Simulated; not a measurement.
## Energy profile

The step: CH₂O₂S ([OH][C]([OH])[S]) + NH₃ → CH₂O₂S ([O][C]([OH])[SH]) + NH₃; bonds formed: H1–N7, S5–H6; bonds broken: H1–O2, H6–N7 (atoms numbered as in the saddle structure below).

```
10
angstrom
H -1.2566 0.1735 -0.0711
O 0.0069 0.6019 1.0861
C 1.1079 0.2016 0.7062
O 2.1830 0.4403 1.4734
S 1.4683 -0.6620 -0.7420
H -0.2293 -0.5832 -1.1255
N -1.3938 -0.3060 -0.9841
H 1.8531 0.9238 2.2444
H -1.9934 -1.1172 -0.8961
H -1.7460 0.3272 -1.6914
```

Electronic energies by CCSD(T) at an estimated basis limit (MP2 extrapolated from triple and quadruple zeta, plus CCSD(T) − MP2 in triple zeta), on PBE0-D4/def2-TZVP structures; CH5NO2S, singlet; no counterpoise correction. Computed with an electronic-structure code (basis: def2-TZVPP and def2-QZVPP); correlated methods freeze the cores. Extrapolation: Hartree–Fock as exp(−7.88 √X), correlation as X^−2.97.

**Question.** Give the profile in eV, counted from the separated reactants. (Judge from chemistry; the value comes from the calculation.)

**Answer.** Computed:
| point | eV |
| --- | --- |
| separated: CH2O2S (linked as [OH][C]([OH])[S]; H1, O2, C3, O4, S5, H8; singlet) + NH3 (H6, N7, H9, H10; singlet) | 0.000 |
| start structure | -0.593 |
| saddle | -0.364 |
| end structure | -0.619 |
The saddle lies below the separated reactants: the barrier is submerged.

T1 diagnostic: at most 0.017.

For scale, one of the runs: CCSD(T)/def2-TZVPP, 236 basis functions, launched by `dft run in.yaml --threads 4 --pin off --events-out ev --progress --plain --max-ram 9574MiB`. Time: 110 s of wall clock on 4 CPU threads of an Arm Neoverse V2; the host was shared. Peak host memory: 4.6 GiB.
